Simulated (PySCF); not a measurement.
Input for PySCF:
```python
from pyscf import gto, scf, dft

mol = gto.Mole()
mol.atom = '''
    C     1.31352899    0.25622584   -0.02192716
    C     0.02590858    0.37408297   -0.01022305
    H     1.83787885   -0.70392499   -0.00249333
    H     1.97053843    1.11335976   -0.05223491
    C    -1.20640148   -0.39885089    0.02447718
    H    -1.00835162   -1.47840810    0.05083729
    H    -1.78896803   -0.13645457    0.90819127
    H    -1.80931420   -0.18331958   -0.85826214
'''
mol.basis = 'def2-svp'
mol.spin = 5
mol.verbose = 5
mol.build()

mf = dft.UKS(mol)
mf.xc = 'lda,vwn'
mf.kernel()
mf.analyze()
```

Problem. What <S^2> does PySCF with SVWN5/def2-SVP give?

Solution. 8.754

Problem. What number of basis functions does SVWN5/def2-SVP give?

Solution. 67

Problem. Predict the total energy from SVWN5/def2-SVP.

Solution. -115.444401 Ha

Problem. What is the computed dipole moment (SVWN5/def2-SVP)?

Solution. 1.13 D

These values belong to the sextet that the input sets (`mol.spin = 5`, five unpaired electrons). It is a highly excited state of this C3H5 radical, whose ground state is a doublet.
